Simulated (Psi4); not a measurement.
# O2F (SMILES [O]OF) at UBLYP/def2-TZVPPD

Aim: the energy change on altering one bond length of O2F at UBLYP/def2-TZVPPD, from 2 runs. 

The results are computed with Psi4 1.11.

1 further run of the same task is left out (set aside as unsound or not needed).

## Step 1: The system as given

The species is O2F (3 atoms), meant as a doublet with charge 0. As SMILES, `[O]OF`. The coordinates come from a PBE0-D4/def2-TZVP relaxation.

Bond lengths: O1–O2 1.181 Å. A long bond or contact: O2–F3 1.573 Å.

## Step 2: Energy and forces at UBLYP/def2-TZVPPD

Contents of input.dat:

```
memory 1.6 GB

molecule m {
  0 2
  O      1.76387036    -0.55830069     0.91130153
  O      0.25184380     0.94083795     0.24175266
  F     -2.01567637    -0.38253726    -1.15303529
  units bohr
  symmetry c1
}

set {
  basis def2-TZVPPD
  reference uks
  puream true
  e_convergence 1e-09
  d_convergence 1e-08
  scf_type pk
  dft_radial_points 99
  dft_spherical_points 590
  maxiter 100
}

E, wfn = gradient('blyp', return_wfn=True)
oeprop(wfn, 'DIPOLE', 'WIBERG_LOWDIN_INDICES', 'QUADRUPOLE', title='BLYP')
```

Launch:

```
psi4 input.dat output.dat -n 1
```

output.dat:

```text
[...]
  Running in c1 symmetry.
[...]
  Nuclear repulsion =   69.596692193105000
[...]
  Multiplicity = 2
[...]
  Nalpha       = 13
  Nbeta        = 12
[...]
    Number of basis functions: 120
[...]
   @UKS iter   1:  -250.11436173951336   -2.18617e-01   4.24361e-03 ADIIS/DIIS
[...]
   @UKS iter  14:  -250.19151992019243   -2.21689e-12   5.88909e-09 DIIS
[...]
   @S^2 Observed:                7.547529402E-01
[...]
    Orbital Energies [Eh]
    ---------------------
    Alpha Occupied:
       1A    -24.296801     2A    -19.030513     3A    -18.953487
       4A     -1.279854     5A     -1.055184     6A     -0.774412
       7A     -0.564208     8A     -0.554209     9A     -0.540271
      10A     -0.354721    11A     -0.345028    12A     -0.339068
      13A     -0.272398
    Alpha Virtual:
      14A     -0.181964    15A      0.020214    16A      0.028694
      17A      0.042111    18A      0.052257    19A      0.100061
      20A      0.101940    21A      0.106234    22A      0.125919
      23A      0.127323    24A      0.141983    25A      0.175838
[...]
  @UKS Final Energy:  -250.19151992019243
   => Energetics <=
    Nuclear Repulsion Energy =             69.5966921931049995
    One-Electron Energy =                -483.6041938790444874
    Two-Electron Energy =                 191.2387469541610869
    DFT Exchange-Correlation Energy =     -27.4227651884140577
    Empirical Dispersion Energy =           0.0000000000000000
    VV10 Nonlocal Energy =                  0.0000000000000000
    Total Energy =                       -250.1915199201924338
[...]
  -Total Gradient:
     Atom            X                  Y                   Z
    ------   -----------------  -----------------  -----------------
       1       -0.037468262147     0.029059709760    -0.000000000000
       2        0.009947675866    -0.039602382323    -0.000000000000
       3        0.027516581858     0.010535496089    -0.000000000000
[...]
 Multipole Moments:
 ------------------------------------------------------------------------------------
     Multipole            Electronic (a.u.)      Nuclear  (a.u.)        Total (a.u.)
 ------------------------------------------------------------------------------------
 L = 1.  Multiply by 2.5417464519 to convert [e a0] to [Debye]
 Dipole X            :         -0.5128776            1.0974127            0.5845351
 Dipole Y            :          0.0463917            0.1816294            0.2280211
 Dipole Z            :          0.0000000           -0.0000000            0.0000000
 Magnitude           :                                                    0.6274352
 L = 2.  Multiply by 1.3450342976 to convert [e a0^2] to [Debye ang]
 Quadrupole XX       :        -92.9749156           80.7732373          -12.2016783
 Quadrupole XY       :         -1.5537982            1.6479653            0.0941671
[...]
```

Wall time 49 s (1 thread of AMD EPYC 7R43 (Zen 3), shared host); peak memory 0.71 GiB.

## Step 3: The distorted shape: a single-point energy at UBLYP/def2-TZVPPD

Contents of job.in:

```
memory 1600 mb

molecule system {
  0 2
  O      1.053414    -0.414432     0.535384
  O      0.133270     0.497870     0.127930
  F     -1.066650    -0.202430    -0.610160
  symmetry c1
  no_reorient
  no_com
}

set globals {
  basis                def2-TZVPPD
  reference            uks
  puream               true
  e_convergence        1e-09
  d_convergence        1e-08
  scf_type             pk
  dft_radial_points    99
  dft_spherical_points 590
  maxiter              100
}

e_tot, wfn = energy("blyp", return_wfn=True)
oeprop(wfn, "MAYER_INDICES", "WIBERG_LOWDIN_INDICES", "DIPOLE")
```

Launch:

```
psi4 -n 1 job.in job.out
```

job.out:

```text
[...]
  Running in c1 symmetry.
[...]
  Nuclear repulsion =   64.902218334386149
[...]
  Multiplicity = 2
[...]
  Nalpha       = 13
  Nbeta        = 12
[...]
    Number of basis functions: 120
[...]
   @UKS iter   1:  -250.08652465850847   -4.74255e-01   4.47422e-03 ADIIS/DIIS
[...]
   @UKS iter  15:  -250.17748937204144   -4.83169e-12   8.92511e-09 DIIS
[...]
   @S^2 Observed:                7.560542393E-01
[...]
    Orbital Energies [Eh]
    ---------------------
    Alpha Occupied:
       1A    -24.328136     2A    -19.026039     3A    -18.948316
       4A     -1.163627     5A     -1.055024     6A     -0.808815
       7A     -0.538025     8A     -0.499678     9A     -0.494702
      10A     -0.372425    11A     -0.361521    12A     -0.346260
      13A     -0.302842
    Alpha Virtual:
      14A     -0.209747    15A     -0.052408    16A      0.022229
      17A      0.042198    18A      0.047427    19A      0.055718
      20A      0.098808    21A      0.102257    22A      0.105768
      23A      0.125061    24A      0.127705    25A      0.169409
[...]
  @UKS Final Energy:  -250.17748937204144
   => Energetics <=
    Nuclear Repulsion Energy =             64.9022183343861485
    One-Electron Energy =                -474.5312814043780349
    Two-Electron Energy =                 186.7461267104272622
    DFT Exchange-Correlation Energy =     -27.2945530124768041
    Empirical Dispersion Energy =           0.0000000000000000
    VV10 Nonlocal Energy =                  0.0000000000000000
    Total Energy =                       -250.1774893720414354
[...]
 Multipole Moments:
 ------------------------------------------------------------------------------------
     Multipole            Electronic (a.u.)      Nuclear  (a.u.)        Total (a.u.)
 ------------------------------------------------------------------------------------
 L = 1.  Multiply by 2.5417464519 to convert [e a0] to [Debye]
 Dipole X            :          0.5021354           -0.2010253            0.3011101
 Dipole Y            :          2.3610386           -2.1814356            0.1796030
 Dipole Z            :          0.5351041           -0.3494633            0.1856408
 Magnitude           :                                                    0.3967204
[...]
```

Run time: 30 s. Hardware: 1 thread of AMD EPYC 7R43 (Zen 3), shared host; peak memory 0.71 GiB.

## Step 4: Results

At UBLYP/def2-TZVPPD:

| quantity | value |
| --- | --- |
| first shape: total energy | -250.19152 Eh |
| first shape: dipole moment | 1.59 D |
| first shape: HOMO energy (highest over α and β) | -7.41 eV |
| first shape: LUMO energy (lowest over α and β) | -5.63 eV |
| first shape: ⟨S²⟩ | 0.755 |
| first shape: largest force on an atom | 2.438 eV/Å |
| distorted shape: total energy | -250.17749 Eh |
| distorted shape: dipole moment | 1.01 D |
| distorted shape: HOMO energy (highest over α and β) | -8.24 eV |
| distorted shape: LUMO energy (lowest over α and β) | -6.50 eV |
| distorted shape: ⟨S²⟩ | 0.756 |
| energy change with the O1–O2 bond stretched from 1.181 to 1.358 Å | 0.382 eV |

**Reading.** With the O1–O2 bond stretched from 1.181 to 1.358 Å the energy rises by 0.38 eV (8.8 kcal/mol). The first shape isn't relaxed at this level, so the change isn't measured from a minimum. The largest force (first shape) is 2.44 eV/Å: the shape isn't a stationary point for this species at this level.
